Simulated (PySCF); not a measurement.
**Vertical excitation energies**

Compound: C3H6O2.
SMILES with atom numbers: `[OH:1][CH:2]1[CH2:3][O:4][CH2:5]1` (hydrogens: H6 on O1; H7 on C2; H8, H9 on C3; H10, H11 on C5)

Cartesian coordinates in Å at the GFN2-xTB level; atoms count from 1:
```
atom  x, y, z in Å
O1    -0.8454    1.5052    0.4483
C2    -0.0964    0.3437    0.5920
C3     1.0918    0.1199   -0.3619
O4     0.5433   -1.1265   -0.7970
C5    -0.6441   -0.9605   -0.0182
H6    -1.0895    1.6168   -0.4792
H7     0.1539    0.2757    1.6510
H8     1.1522    0.8456   -1.1801
H9     2.0745    0.0005    0.0979
H10   -0.8055   -1.7920    0.6703
H11   -1.5292   -0.8258   -0.6491
```

Computed, not measured: TDDFT PBE0/def2-SVPD, vertical, gas phase, core orbitals frozen in the response in PySCF 2.14.0, density-fitted response routines.

Q: What does the calculation give for the low-lying excited states?

A: 

```csv
state,E (eV),E (kJ/mol),λ (nm),f,symmetry,"main configurations (H = HOMO, L = LUMO)"
S1,6.87,663,180.6,0.026,A′,"H→L (84%), H→L+1 (15%)"
S2,7.05,680,175.9,0.0073,A′,"H→L+1 (81%), H→L (15%)"
S3,7.14,689,173.7,0.022,A″,H-1→L (94%)
S4,7.57,731,163.7,0.0040,A′,H→L+2 (98%)
S5,7.78,750,159.4,0.013,A″,H-1→L+1 (92%)
S6,7.81,754,158.7,0.0001,–,H→L+3 (98%)
S7,8.01,773,154.8,0.0084,A″,H-1→L+2 (93%)
S8,8.04,776,154.3,0.0012,–,H-2→L (98%)
```

Triplets (Tamm–Dancoff): T1 6.61 eV, H→L+1 (90%); T2 6.75 eV, H→L (96%); T3 6.86 eV, H-1→L (90%).

The lowest singlet lies at 6.87 eV (181 nm, vacuum ultraviolet) and is weak; its leading configuration is HOMO→LUMO (84%). The lowest level is also the most intense of those listed (f = 0.026). Löwdin shares by element: HOMO oxygen 60% or more, carbon 19% or more, hydrogen 5% or more (atoms not listed hold the other 16%); LUMO oxygen 24% or more, carbon 21% or more, hydrogen 18% or more (atoms not listed hold the other 36%). The listed states span 1.17 eV, and the widest gap between neighbours is 0.43 eV (S3 to S4). The oscillator strengths of these states sum to 0.081; summed over the whole spectrum of an exact calculation they would give the number of electrons, 40 (Thomas–Reiche–Kuhn). Weighted by f, the mean energy of these states is 7.27 eV. Symmetry labels in Cs follow from the direction of the transition dipole and are given only for states with f of 0.002 or more. The window holds the lowest 8 singlets.

One conformer stands for the species.

The TDDFT PBE0/def2-SVPD run behind this (11 atoms in its input) took 14 s (wall time) on one thread (processor not recorded).
